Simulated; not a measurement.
# H2Ge–BH, singlet: reading a ladder of total energies

Geometry: a point of a stretch scan, not a stationary point.

| atom | x (Å) | y (Å) | z (Å) |
| --- | --- | --- | --- |
| Ge | -0.0477 | 0.0000 | 0.4722 |
| B | 0.2527 | 0.0000 | -3.0079 |
| H | 0.3955 | 1.2770 | 1.1900 |
| H | 0.3955 | -1.2770 | 1.1900 |
| H | -0.0640 | 0.0000 | -4.1479 |

Basis cc-pVDZ. Correlated methods freeze the noble-gas cores and the filled d shells of p-block atoms, which leaves 10 electrons in 41 orbitals. Prefix R: restricted or restricted open-shell reference. No spin–orbit coupling is included, and no scalar relativity.

Full CI isn't at hand for all of this; RCCSDTQ serves as the reference, and is uncertain by the last step of the cluster series or more.

RHF is unstable: UHF (⟨S²⟩ = 1.03) lies 0.40 eV below the lowest RHF solution. Higher spins weren't run at this geometry and may lie near or lower.

RCCSD has a T1 diagnostic of 0.015 and a largest doubles amplitude of 0.10.

Runs differ by some tens of microhartree through their thresholds, so steps under 0.03 kcal/mol mean nothing.

| level | total energy (hartree) |
| --- | --- |
| RHF | -2101.551494 |
| RMP2 | -2101.697296 |
| RCCSD | -2101.749501 |
| RCCSD(T) | -2101.753511 |
| RCCSDT | -2101.754798 |
| RCCSDT(Q) | -2101.754985 |
| RCCSDTQ | -2101.755023 |

Problem. What is the correlation energy at RCCSDTQ, and what share of it do RMP2 and RCCSD recover?

Solution. E(corr) = -2101.755023 − (-2101.551494) = -0.203529 hartree = -5.538 eV. RMP2: -0.145802 / -0.203529 = 71.64 %. RCCSD: -0.198007 / -0.203529 = 97.29 %.

Problem. By how many kcal/mol does RCCSD(T) miss RCCSDTQ (1 hartree = 627.509 kcal/mol), and which steps make up the rest?

Solution. -2101.753511 − (-2101.755023) = 0.001512 hartree = 0.95 kcal/mol. Steps: RCCSDT − RCCSD(T) = -0.81, RCCSDT(Q) − RCCSDT = -0.12, RCCSDTQ − RCCSDT(Q) = -0.02 kcal/mol. Differences between like states or geometries often cancel part of this.

Cost: 21 timed runs behind this (inputs of 5 atoms) took 0.93 to 42 s of wall time each (median 9 s), on 1 to 2 threads of AMD EPYC 7R13, plus one NVIDIA H100 GPU for 4 of the runs. Of these: CCSDT(Q)/cc-pVDZ (2 runs), 9 to 9.5 s each on 1 to 2 threads, plus one NVIDIA H100 GPU for one of the runs; CCSDTQ/cc-pVDZ, 17 s on one NVIDIA H100 GPU, with 2 threads; CCSD(T)/cc-pVDZ (2 runs), 2 to 34 s each on one thread. This isn't a like-for-like benchmark. The hosts and some GPUs were shared with other jobs. The program was a development build.
